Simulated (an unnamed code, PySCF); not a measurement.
Pair of molecules: C2H4 (SMILES C=C) (first 6 atoms) with C2H2 (SMILES C#C); geometry from B3LYP-D3(BJ)/def2-TZVP.
(charge 0, multiplicity 1):
```xyz
10

C     -0.7172    -0.1881    -0.1177
C      0.6038    -0.0871    -0.1616
H     -1.3570     0.6850    -0.1639
H     -1.2126    -1.1480    -0.0357
H      1.2435    -0.9603    -0.1174
H      1.0992     0.8726    -0.2454
C      0.0642     0.1566     3.6156
C      0.1067     0.2554     4.8083
H      0.0266     0.0692     2.5545
H      0.1446     0.3427     5.8666
```

Interaction energies are E(AB) − E(A) − E(B) at the monomers' geometry in the complex; basis-set methods are counterpoise corrected.

Rows in 6-31G* carry no dispersion term and start afresh at each structure (6-31G* with six Cartesian d functions).

The values were computed with the unnamed code with Gaussian orbitals; PySCF for 6-31G* rows.

Question: One of these levels gives -2.4 kJ/mol for the interaction energy. Name it.
A) SVWN5/def2-TZVPPD
B) B97M-V/def2-TZVPPD
C) B3LYP/def2-TZVPPD
D) B3LYP/6-31G*

Answer: C, B3LYP/def2-TZVPPD. The others give -9.6 (SVWN5/def2-TZVPPD), -6.2 (B97M-V/def2-TZVPPD), -3.9 (B3LYP/6-31G*)
